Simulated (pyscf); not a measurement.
**Atom transfer: `[F][CH]([F])[O][Si]([F])([F])[F]` + `[H]` [doublet] -> `[F][CH][O][Si]([F])([F])[F]` [doublet] + `[FH]`**

Gas phase, doublet surface, charge 0. Bonds broken: C2–F3. Bonds formed: F3–H10. Single points on ωB97X-D3(BJ)/def2-SVP structures (PySCF, gas phase).

Transition state (Å):

```xyz
10

F     -1.9518     0.3616     1.9445
C     -2.1337    -0.5486     1.0086
F     -0.6072    -1.3643     0.8923
O     -2.2928    -0.0302    -0.2151
Si    -1.0618     0.1750    -1.3014
F      0.2024     0.8917    -0.6532
F     -0.6263    -1.1990    -1.9774
F     -1.6617     1.1171    -2.4378
H     -2.8496    -1.3291     1.2910
H      0.5240    -1.9145     0.8208
```

One imaginary mode, 1984i cm⁻¹; descent along it reached the two sides named.

| bond | change | reactant side (Å) | saddle | product side |
|---|---|---|---|---|
| C2–F3 | breaks | 1.352 | 1.735 | 2.8 |
| F3–H10 | forms | 3.6 | 1.260 | 0.930 |

Electronic energies relative to the separated reactants (eV):

```
level                   barrier  reaction energy  reverse barrier
----------------------  -------  ---------------  ---------------
ωB97X-D3(BJ)/def2-TZVP     1.67            -0.51             2.18
PBE/def2-TZVP              1.02            -0.54             1.56
r²SCAN/def2-TZVP           1.09            -0.58             1.68
B3LYP-D3(BJ)/def2-TZVP     1.19            -0.68             1.87
PBE0-D3(BJ)/def2-TZVP      1.40            -0.51             1.91
M06-2X/def2-TZVP           1.64            -0.47             2.12
ωB97M-D3(BJ)/def2-TZVP     1.57            -0.51             2.08
HF/def2-TZVP               2.58            -0.49             3.07
```

With ωB97M-D3(BJ)/def2-TZVP energies and thermal terms (ideal gas, 1 atm, RRHO with modes under 100 cm⁻¹ raised to 100, one conformer, R ln 2 for chiral ones without a mode under 150 cm⁻¹), in eV:

| T (K) | ΔH‡ | ΔG‡ | ΔH | ΔG |
|---|---|---|---|---|
| 298 | 1.53 | 1.82 | -0.41 | -0.57 |
| 600 | 1.52 | 2.12 | -0.42 | -0.73 |
| 900 | 1.51 | 2.42 | -0.46 | -0.88 |
| 1200 | 1.50 | 2.72 | -0.49 | -1.02 |

This is the saddle that the search found; another between the same sides may lie lower. The angle at the transferred F is 178°.
